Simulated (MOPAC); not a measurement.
# C4H6O2 (3-butenoic acid): PM7-, part 2 of 2

MOPAC 23.2.5. Earlier steps stand in the parts before.

## (3) The doublet cation: the energy at PM7-

input.mop reads:

```
PM7- DOUBLET CHARGE=1 DISP 1SCF THREADS=1 AUX(PRECISION=6)
PM7- energy

C     -0.642247 +1     0.893182 +1     1.525987 +1
C     -1.027225 +1     0.635660 +1     0.276946 +1
C     -0.531370 +1    -0.539978 +1    -0.508244 +1
C      0.964986 +1    -0.604480 +1    -0.478477 +1
O      1.702792 +1    -0.741314 +1     0.460138 +1
O      1.460743 +1    -0.503149 +1    -1.740587 +1
H     -1.002338 +1     1.733297 +1     2.099953 +1
H      0.074498 +1     0.289321 +1     2.070125 +1
H     -1.743230 +1     1.264341 +1    -0.250774 +1
H     -0.898917 +1    -0.504510 +1    -1.559673 +1
H     -0.943151 +1    -1.485170 +1    -0.080562 +1
H      2.447519 +1    -0.534101 +1    -1.785977 +1
```

Command:

```console
$ mopac input.mop
```

input.out:

```text
MOPAC v23.2.5
PM7- CALCULATION RESULTS

 *  PM7        - The PM7 Hamiltonian to be used
 *  DOUBLET    - SPIN STATE DEFINED AS A DOUBLET
 *
 *
 *
 *                 CHARGE ON SYSTEM = +1
 *
 *
 *
 *  1SCF       - DO 1 SCF AND THEN STOP
 *  THREADS=1  - MULTI-THREADING NOT USED
 *  AUX        - OUTPUT AUXILIARY INFORMATION
 *  DISP       - PRINT DISPERSION AND HYDROGEN BOND ENERGIES
PM7- DOUBLET CHARGE=1 DISP 1SCF THREADS=1 AUX(PRECISION=6)
 PM7- energy

   ATOM   CHEMICAL          X               Y               Z
  NUMBER   SYMBOL      (ANGSTROMS)     (ANGSTROMS)     (ANGSTROMS)

     1       C         -0.64224700  *   0.89318200  *   1.52598700  *
     2       C         -1.02722500  *   0.63566000  *   0.27694600  *
     3       C         -0.53137000  *  -0.53997800  *  -0.50824400  *
     4       C          0.96498600  *  -0.60448000  *  -0.47847700  *
     5       O          1.70279200  *  -0.74131400  *   0.46013800  *
     6       O          1.46074300  *  -0.50314900  *  -1.74058700  *
     7       H         -1.00233800  *   1.73329700  *   2.09995300  *
     8       H          0.07449800  *   0.28932100  *   2.07012500  *
     9       H         -1.74323000  *   1.26434100  *  -0.25077400  *
    10       H         -0.89891700  *  -0.50451000  *  -1.55967300  *
    11       H         -0.94315100  *  -1.48517000  *  -0.08056200  *
    12       H          2.44751900  *  -0.53410100  *  -1.78597700  *

          CARTESIAN COORDINATES

    NO.       ATOM           X           Y           Z

     1         C         -0.6422      0.8932      1.5260
     2         C         -1.0272      0.6357      0.2769
     3         C         -0.5314     -0.5400     -0.5082
     4         C          0.9650     -0.6045     -0.4785
     5         O          1.7028     -0.7413      0.4601
     6         O          1.4607     -0.5031     -1.7406
     7         H         -1.0023      1.7333      2.1000
     8         H          0.0745      0.2893      2.0701
     9         H         -1.7432      1.2643     -0.2508
    10         H         -0.8989     -0.5045     -1.5597
    11         H         -0.9432     -1.4852     -0.0806
    12         H          2.4475     -0.5341     -1.7860

           Empirical Formula: C4 H6 O2  =    12 atoms

      MOLECULAR POINT GROUP   :   C1

 DOUBLET STATE CALCULATION

          UHF CALCULATION, NO. OF ALPHA ELECTRONS =   17
                           NO. OF BETA  ELECTRONS =   16

 -------------------------------------------------------------------------------
 PM7- DOUBLET CHARGE=1 DISP 1SCF THREADS=1 AUX(PRECISION=6)
 PM7- energy

     1SCF WAS SPECIFIED, SO BFGS WAS NOT USED
     SCF FIELD WAS ACHIEVED

                              PM7- CALCULATION

          FINAL HEAT OF FORMATION =        153.32202 KCAL/MOL =     641.49935 KJ/MOL

          TOTAL ENERGY            =     -26583.29982 KCAL/MOL = ELECTRONIC ENERGY + CORE-CORE REPULSION
          ENERGY OF ATOMS         =      26736.62185 KCAL/MOL
                              SUM =        153.32202 KCAL/MOL
          DISPERSION ENERGY       =          0.00000 KCAL/MOL
                              SUM =        153.32202 KCAL/MOL = FINAL HEAT OF FORMATION

          TOTAL ENERGY            =      -1152.76098 EV
          ELECTRONIC ENERGY       =      -4096.91000 EV
          CORE-CORE REPULSION     =       2944.14902 EV
          COSMO AREA              =        123.97 SQUARE ANGSTROMS
          COSMO VOLUME            =        110.78 CUBIC ANGSTROMS

          IONIZATION POTENTIAL    =         15.890948 EV
          ALPHA SOMO LUMO (EV)    =        -15.970 -7.012
          BETA  SOMO LUMO (EV)    =        -15.891 -9.796
          NO. OF ALPHA ELECTRONS  =         17
          NO. OF BETA  ELECTRONS  =         16
          MOLECULAR WEIGHT        =         86.0902         POINT GROUP:  C1

          MOLECULAR DIMENSIONS (Angstroms)

            Atom       Atom       Distance
            H    12    H     7     5.66948
            O     5    H     9     3.25371
            H     7    H    11     2.62838

          SCF CALCULATIONS        =          1

          WALL-CLOCK TIME         =      0.023 SECONDS
          COMPUTATION TIME        =      0.018 SECONDS

   ATOM   CHEMICAL          X               Y               Z
  NUMBER   SYMBOL      (ANGSTROMS)     (ANGSTROMS)     (ANGSTROMS)

     1       C         -0.64224700  *   0.89318200  *   1.52598700  *
     2       C         -1.02722500  *   0.63566000  *   0.27694600  *
     3       C         -0.53137000  *  -0.53997800  *  -0.50824400  *
     4       C          0.96498600  *  -0.60448000  *  -0.47847700  *
     5       O          1.70279200  *  -0.74131400  *   0.46013800  *
     6       O          1.46074300  *  -0.50314900  *  -1.74058700  *
     7       H         -1.00233800  *   1.73329700  *   2.09995300  *
     8       H          0.07449800  *   0.28932100  *   2.07012500  *
     9       H         -1.74323000  *   1.26434100  *  -0.25077400  *
    10       H         -0.89891700  *  -0.50451000  *  -1.55967300  *
    11       H         -0.94315100  *  -1.48517000  *  -0.08056200  *
    12       H          2.44751900  *  -0.53410100  *  -1.78597700  *

                             CARTESIAN COORDINATES

   1    C       -0.642247000     0.893182000     1.525987000
   2    C       -1.027225000     0.635660000     0.276946000
   3    C       -0.531370000    -0.539978000    -0.508244000
   4    C        0.964986000    -0.604480000    -0.478477000
   5    O        1.702792000    -0.741314000     0.460138000
   6    O        1.460743000    -0.503149000    -1.740587000
   7    H       -1.002338000     1.733297000     2.099953000
   8    H        0.074498000     0.289321000     2.070125000
   9    H       -1.743230000     1.264341000    -0.250774000
  10    H       -0.898917000    -0.504510000    -1.559673000
  11    H       -0.943151000    -1.485170000    -0.080562000
  12    H        2.447519000    -0.534101000    -1.785977000

           Empirical Formula: C4 H6 O2  =    12 atoms

      MOLECULAR POINT GROUP   :   C1

          ALPHA EIGENVALUES
 -36.91053 -35.68827 -34.65321 -31.74520 -27.55918 -25.23173 -23.56089 -22.17618
 -21.84312 -21.39330 -19.94926 -19.59244 -19.02898 -18.22863 -17.94258 -16.55660
 -15.96993  -7.01157  -4.21324  -3.02462  -2.98228  -2.48905  -1.73284  -1.43911
  -0.84471  -0.76730  -0.57291  -0.27554   0.31746   1.19718

           BETA EIGENVALUES
 -36.79071 -35.44734 -34.58912 -31.54169 -27.42585 -25.09390 -23.42930 -22.04665
 -21.68949 -21.14614 -19.86071 -19.34320 -18.82354 -18.13950 -16.53936 -15.89095
  -9.79635  -5.66298  -4.15668  -2.92668  -2.89905  -2.37665  -1.67428  -1.37524
  -0.74629  -0.67920  -0.47924  -0.24671   0.33179   1.21346

              NET ATOMIC CHARGES AND DIPOLE CONTRIBUTIONS

  ATOM NO.   TYPE          CHARGE      No. of ELECS.   s-Pop       p-Pop
    1          C           0.017371        3.9826     1.16256     2.82007
    2          C           0.167775        3.8322     1.14920     2.68302
    3          C          -0.411102        4.4111     1.07775     3.33335
    4          C           0.611476        3.3885     1.09854     2.28999
    5          O          -0.418294        6.4183     1.88037     4.53793
    6          O          -0.493706        6.4937     1.84151     4.65219
    7          H           0.207088        0.7929     0.79291
    8          H           0.219873        0.7801     0.78013
    9          H           0.206227        0.7938     0.79377
   10          H           0.243932        0.7561     0.75607
   11          H           0.261322        0.7387     0.73868
   12          H           0.388038        0.6120     0.61196
 DIPOLE           X         Y         Z       TOTAL
 POINT-CHG.    -6.083     3.202     2.490     7.311
 HYBRID         0.336    -0.024    -0.008     0.337
 SUM           -5.747     3.178     2.482     7.021

          ATOMIC ORBITAL ELECTRON POPULATIONS

     Atom    s        px        py        pz
    1  C   1.16256   0.84374   0.99743   0.97890
    2  C   1.14920   0.81866   0.91156   0.95280
    3  C   1.07775   1.06032   1.07987   1.19316
    4  C   1.09854   0.82379   0.69786   0.76833
    5  O   1.88037   1.58933   1.47419   1.47441
    6  O   1.84151   1.43034   1.83934   1.38252
    7  H   0.79291
    8  H   0.78013
    9  H   0.79377
   10  H   0.75607
   11  H   0.73868
   12  H   0.61196

                    (SZ)    =    0.500000
                    (S**2)  =    0.751821

          ATOMIC ORBITAL SPIN POPULATIONS

    Atom   Total    s     px     py     pz
         Atomic
    1  C  0.5605  0.010  0.294  0.186  0.071
    2  C  0.3802  0.006  0.210  0.119  0.045
    3  C  0.0158 -0.003  0.013  0.001  0.005
    4  C  0.0163  0.006  0.013  0.000 -0.002
    5  O  0.0180  0.001  0.016 -0.000  0.002
    6  O  0.0136  0.001  0.001 -0.000  0.012
    7  H -0.0153 -0.015
    8  H -0.0154 -0.015
    9  H -0.0108 -0.011
   10  H  0.0006  0.001
   11  H  0.0342  0.034
   12  H  0.0022  0.002

 *                    *
 * JOB ENDED NORMALLY *
 *                    *

 TOTAL JOB TIME:             0.04 SECONDS

 == MOPAC DONE ==
```

Run time: 0.04 s. Hardware: 1 thread of Arm Neoverse N1, shared host.

## (4) Outcome

The summary covers parts 1 to 2.

Level: PM7-.

```
                                          quantity           value
                    run 2, PM7-: heat of formation  -81.8 kcal/mol
           run 2, PM7-: lowest harmonic wavenumber         31 cm⁻¹
          run 2, PM7-: highest harmonic wavenumber       2789 cm⁻¹
                    run 2, PM7-: zero-point energy    232.3 kJ/mol
                      doublet cation: total energy    -42.36318 Eh
        doublet cation: HOMO energy (over α and β)       -15.89 eV
        doublet cation: LUMO energy (over α and β)        -9.80 eV
                 doublet cation: heat of formation  153.3 kcal/mol
                              doublet cation: ⟨S²⟩           0.752
vertical ionisation energy (to the doublet cation)       10.195 eV
```

**Reading.** The vertical ionisation energy comes to 10.19 eV (235 kcal/mol). All 30 modes (run 2, PM7-) are real, so the shape is a minimum at this level.
